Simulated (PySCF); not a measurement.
Compound: C2H3F3N (doublet state).
Z-matrix (Å and degrees, GFN2-xTB geometry), rows numbered from 1:
```
N 
C   1  1.3858
C   2  1.5360  1  117.15
F   3  1.3402  2  111.97  1    48.77
F   3  1.3417  2  111.82  1   168.86
F   3  1.3397  2  112.03  1   -71.14
H   1  1.0168  2  113.75  3    -9.33
H   2  1.1034  1  109.17  3  -124.11
H   2  1.1069  1  108.84  3   122.28
```

The hyperfine couplings belong to this conformer and change with its torsions.

The species is `[NH]CC(F)(F)F` [radical].

Computed, not measured: PySCF, UKS B3LYP, pcH-1 on C F H N, non-relativistic, mean-field spin-orbit, GIAO. Geometry: GFN2-xTB, one conformer, isolated molecule. The geometry wasn't refined by DFT: couplings that depend on bond lengths, twists or pyramidal angles can differ widely from those at the functional's own minimum. Stability of the SCF solution: not tested.

**Question.** Break the g tensor into its mass correction, gauge correction and orbital-Zeeman/spin–orbit terms.

**Answer.** 
```json
{"Δg (ppt)": "relativistic mass correction", "1": "-0.20", "2": "-0.20", "3": "-0.20"}
{"Δg (ppt)": "gauge correction", "1": "-0.01", "2": "0.04", "3": "0.03"}
{"Δg (ppt)": "orbital Zeeman/spin–orbit", "1": "0.11", "2": "1.58", "3": "5.36"}
{"Δg (ppt)": "total", "1": "-0.11", "2": "1.41", "3": "5.18"}
```

So g = 2.00221, 2.00373, 2.00750 and g_iso = 2.00448; the tensor is rhombic: the two nearest values differ by 29 % of g3 − g1. 

**Question.** What effective moment and Curie constant follow for a powder?

**Answer.** With the mean of g² = 4.0180 and S(S+1) = 0.75: μ_eff = √(⟨g²⟩S(S+1)) = 1.736 μB and χT = 0.12505·⟨g²⟩·S(S+1) = 0.377 cm³ K/mol (cgs; spin-Hamiltonian part alone).

**Question.** What are the electron Larmor frequencies g μB B/h along the three axes at 350 mT?

**Answer.** 9.8082, 9.8156, 9.8341 GHz for g1, g2 and g3, a range of 25.9 MHz.

**Question.** In a frozen sample, at which fields do the three g values resonate at 9.5, 34, 94 and 263 GHz (hyperfine left aside), and which band first spreads them over more than twice a line width of 1.0 mT?

**Answer.** 
| band | GHz | B(g3) mT | B(g2) mT | B(g1) mT | spread mT |
| --- | --- | --- | --- | --- | --- |
| X | 9.5 | 338.11 | 338.74 | 339.00 | 0.89 |
| Q | 34.0 | 1210.07 | 1212.35 | 1213.27 | 3.20 |
| W | 94.0 | 3345.49 | 3351.79 | 3354.34 | 8.84 |
| J | 263.0 | 9360.26 | 9377.89 | 9385.01 | 24.75 |

The spread grows in proportion to the frequency. Q band is the first where it exceeds 2.0 mT.

The largest Mulliken spin populations are on N1 (+0.97), H9 (+0.08) and C2 (-0.08). No atom but N1 exceeds +0.15.

The HOMO–LUMO gaps are 9.26 eV among the α and 4.76 eV among the β orbitals.

Cost: the PySCF run behind this (9 atoms in its input) took 47 s of wall time on one thread of AMD EPYC, with a peak memory of 0.56 GiB. The host was shared, so the time is rough.
